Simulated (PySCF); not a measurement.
Can point charges reproduce the dipole moment of 1,1-dichloropropane, `CCC(Cl)Cl`?

Coordinates (PBE0-D3(BJ)/def2-SVP, Å) and charges (e) from the PBE0/pcSseg-1 density (PySCF):

```json
{"atom": "C1", "x": "-0.257", "y": "-0.740", "z": "-1.054", "Mulliken": "-0.2800", "IAO": "-0.4172", "Hirshfeld": "-0.1237", "ESP-fitted": "-0.3189"}
{"atom": "C2", "x": "0.609", "y": "0.150", "z": "-0.182", "Mulliken": "-0.2208", "IAO": "-0.2529", "Hirshfeld": "-0.0756", "ESP-fitted": "+0.1306"}
{"atom": "C3", "x": "-0.045", "y": "0.636", "z": "1.095", "Mulliken": "-0.2328", "IAO": "-0.0867", "Hirshfeld": "+0.0426", "ESP-fitted": "-0.4190"}
{"atom": "Cl4", "x": "-1.482", "y": "1.639", "z": "0.754", "Mulliken": "-0.0734", "IAO": "-0.0839", "Hirshfeld": "-0.0484", "ESP-fitted": "-0.0389"}
{"atom": "Cl5", "x": "-0.476", "y": "-0.724", "z": "2.169", "Mulliken": "-0.0736", "IAO": "-0.0842", "Hirshfeld": "-0.0485", "ESP-fitted": "-0.0406"}
{"atom": "H6", "x": "-0.561", "y": "-1.646", "z": "-0.510", "Mulliken": "+0.1307", "IAO": "+0.1476", "Hirshfeld": "+0.0315", "ESP-fitted": "+0.1108"}
{"atom": "H7", "x": "-1.168", "y": "-0.212", "z": "-1.372", "Mulliken": "+0.1307", "IAO": "+0.1476", "Hirshfeld": "+0.0316", "ESP-fitted": "+0.1089"}
{"atom": "H8", "x": "0.293", "y": "-1.048", "z": "-1.955", "Mulliken": "+0.1272", "IAO": "+0.1465", "Hirshfeld": "+0.0470", "ESP-fitted": "+0.0858"}
{"atom": "H9", "x": "0.923", "y": "1.050", "z": "-0.738", "Mulliken": "+0.1449", "IAO": "+0.1509", "Hirshfeld": "+0.0457", "ESP-fitted": "+0.0590"}
{"atom": "H10", "x": "1.530", "y": "-0.377", "z": "0.116", "Mulliken": "+0.1449", "IAO": "+0.1509", "Hirshfeld": "+0.0457", "ESP-fitted": "+0.0593"}
{"atom": "H11", "x": "0.634", "y": "1.273", "z": "1.676", "Mulliken": "+0.2023", "IAO": "+0.1814", "Hirshfeld": "+0.0515", "ESP-fitted": "+0.2629"}
```

Q: Compute μ = Σ q r for each scheme (1 e·Å = 4.803 D) and compare with the dipole of the full density.

A: The full density gives (1.88, 0.12, -1.14) D, 2.20 D in size; dipole vectors point from the negative to the positive end.

```csv
scheme,μx,μy,μz,size (D),share of the full size (%),angle to the full dipole (°)
Mulliken,1.86,-0.30,-1.83,2.62,119,16
IAO,1.90,0.21,-1.00,2.15,98,4
Hirshfeld,0.88,0.25,-0.21,0.94,43,21
ESP-fitted,1.94,0.16,-1.12,2.25,102,2
```

Q: Which set comes closest?

A: Length of the difference vector: ESP-fitted 0.08 D, IAO 0.16 D, Mulliken 0.81 D, Hirshfeld 1.37 D. Closest: ESP-fitted. ESP charges are fitted to the potential around the molecule, whose slowest-falling term is the dipole's. The schemes that divide the density aren't constrained to reproduce the dipole.

Q: What is left for the Hirshfeld atoms' own dipoles?

A: The Hirshfeld atoms' densities add up to the full density, so μ = Σ q r + Σ (atomic dipoles). The atomic dipoles sum to (1.88, 0.12, -1.14) − (0.88, 0.25, -0.21) = (1.00, -0.13, -0.93) D, 1.37 D in size.

Q: With the origin at the mean of the coordinates, (0.000, 0.000, 0.000) Å, which are the largest single terms, by size, of the IAO dipole along the direction of the full one?

A: H9 +0.89, H10 +0.89, H8 +0.85, C2 -0.76, Cl5 +0.63 D; all 11 atoms together +2.15 D. The single terms depend on the origin, their sum doesn't.

Q: Give the size of the full dipole in other units.

A: 2.20 D = 0.866 au = 0.458 e·Å = 7.34 × 10⁻³⁰ C·m.

Geometry: PBE0-D3(BJ)/def2-SVP, one conformer, isolated molecule.

Shape of the structure used: `[CH3:1][CH2:2][CH:3]([Cl:4])[Cl:5]`: C1–C2–C3–Cl4 -62°.

The PBE0/pcSseg-1 NMR shielding run behind this (11 atoms in its input) took 11 s of wall time on one thread of Intel Xeon Platinum 8488C, with a peak memory of 0.65 GiB. The host was shared with other jobs.
